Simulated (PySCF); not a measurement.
Order these species by their calculated properties.

All species are isolated and taken at one optimised geometry, non-relativistic unless stated; the electronic structure was computed with PySCF and density fitting.

Dipoles, sizes and rotational constants follow the conformer. The torsions of the flexible species, by atom-mapped SMILES:
- `[O:1]=[CH:2][c:3]1[cH:4][cH:5][o:6][cH:7]1`: O1–C2–C3–C4 180°
- `[CH3:1][CH2:2][C:3](=[O:4])[CH2:5][CH3:6]`: C1–C2–C3–O4 12°, C2–C3–C5–C6 -167°
- `[SH:1][c:2]1[cH:3][cH:4][cH:5][cH:6][cH:7]1`: H–S1–C2–C3 180°
- `[CH3:1][NH:2][c:3]1[cH:4][cH:5][cH:6][cH:7][n:8]1`: C1–N2–C3–C4 14°
- `[CH3:1][CH:2]([CH3:3])[C:4](=[O:5])[OH:6]`: C1–C2–C4–O5 34°, H–O6–C4–C2 -178°
- `[OH:1][CH:2]1[CH2:3][CH2:4]1`: H–O1–C2–C3 -36°

Problem. Rank by HOMO–LUMO gap, lowest first (PBE0/pcSseg-1 at GFN2-xTB geometries).
A. `[C-]#[N+]C(C)(C)C` (C5H9N)
B. `Cl` (HCl)
C. `CCC(=O)CC` (C5H10O)
D. `O=CC1=COC=C1` (C5H4O2)
E. `c1(S)ccccc1` (C6H6S)
F. `c1ccc(o1)C` (C5H6O)

Solution. D (5.72 eV), E (6.03 eV), F (6.81 eV), C (6.96 eV), A (9.52 eV), B (9.78 eV).

Problem. Give the two extremes of that set in kcal/mol.

Solution. `O=Cc1ccoc1`: 132 kcal/mol; `Cl` (HCl): 226 kcal/mol.

Problem. Rank by dipole moment, lowest first (PBE0/pcSseg-1 at GFN2-xTB geometries).
A. `[C-]#[N+]C(C)(C)C` (C5H9N)
B. `c1nc(NC)ccc1` (C6H8N2)
C. `CC(C)C(=O)O` (C4H8O2)
D. `Cc1ccco1` (C5H6O)
E. `Cl` (HCl)
F. `O=Cc1ccoc1` (C5H4O2)

Solution. D (0.60 D), E (1.46 D), C (1.66 D), B (2.04 D), F (3.17 D), A (3.92 D).

Problem. Give the two extremes of that set in atomic units.

Solution. `Cc1ccco1`: 0.24 au; `[C-]#[N+]C(C)(C)C`: 1.54 au.

Problem. Rank by HOMO energy, highest first (PBE0/pcSseg-1 at GFN2-xTB geometries).
A. `CCC(=O)CC` (C5H10O)
B. `Cl` (HCl)
C. `[C-]#[N+]C(C)(C)C` (C5H9N)
D. `CNc1ccccn1` (C6H8N2)
E. `OC1CC1` (C3H6O)
F. `C[C@]1(F)CC1(F)F` (C4H5F3)

Solution. D (-5.96 eV), E (-7.02 eV), A (-7.19 eV), F (-8.18 eV), C (-8.41 eV), B (-9.41 eV).

Problem. By how much do the two ends of that ranking differ?

Solution. By 3.45 eV, between `CNc1ccccn1` and `Cl` (HCl).

Problem. Rank by smallest rotational constant, highest first (GFN2-xTB).
A. `CNc1ccccn1` (C6H8N2)
B. `OC1CC1` (C3H6O)
C. `CCC(=O)CC` (C5H10O)
D. `O=Cc1ccoc1` (C5H4O2)
E. `O` (H2O)
F. `CC1=CC=CO1` (C5H6O)
G. `Cl` (HCl)

Solution. G (316.280 GHz), E (283.666 GHz), B (5.960 GHz), F (2.597 GHz), C (1.698 GHz), D (1.612 GHz), A (1.226 GHz).

Problem. Give the two extremes of that set in cm⁻¹.

Solution. `CNc1ccccn1`: 0.0409 cm⁻¹; `Cl` (HCl): 10.5500 cm⁻¹.

Run times: 11 timed runs behind this (inputs of 2 to 16 atoms) took 0.3 to 25 s of wall time each (median 11 s), on one thread of Intel Xeon at 2.3 GHz (where recorded). Some hosts were shared, so the times are rough.
